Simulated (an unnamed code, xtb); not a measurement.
# Ranking isomers of C4H3Cl

4 gas-phase structures of C4H3Cl, from a drawn sample of its isomers (lower ones may exist). Each was relaxed with GFN2-xTB:

A. `C=C1C=C1Cl`, a singlet
B. `C#CC(=C)Cl`, a singlet
C. `C#C/C=C/Cl`, a singlet
D. `ClC=C1C=C1`, a singlet

**Question.** Which do you expect lowest at r2SCAN-D4/def2-SVP, and how would the others follow?

**Answer.** Calculated order at r2SCAN-D4/def2-SVP: C (0.000), B (0.099), A (0.729), D (0.786) eV.

Energies above the lowest of each column, in eV; the last columns are at PBE0-D3(BJ)/def2-SVP geometries (a dash: not run or not comparable):

```csv
structure,GFN2-xTB,HF/STO-3G,r2SCAN-D4/def2-SVP,PBE0-D3(BJ)/def2-SVP,CCSD(T)/def2-SVP + ΔMP2/def2-TZVPP
C,0.000,0.000,0.000,0.000,0.000
B,0.002,0.025,0.099,0.101,0.062
A,0.788,1.203,0.729,0.643,1.079
D,0.866,0.973,0.786,0.672,–
```

Every level run on C puts it lowest or level with the lowest. Frequencies (PBE0-D3(BJ)/def2-SVP) were run for A, B, C alone. ΔMP2 is the change of the MP2 energy from the smaller to the larger basis.

Over these structures GFN2-xTB departs from r2SCAN-D4/def2-SVP by 0.059 eV on average once a common shift is removed. The r2SCAN-D4/def2-SVP energy: about 1.5 s on a shared host (unnamed code).

Hardware used for the timed run behind this: 2 threads of Intel Xeon Platinum 8259CL (Skylake/Cascade Lake). The machine was shared, and the unnamed code was a development build.
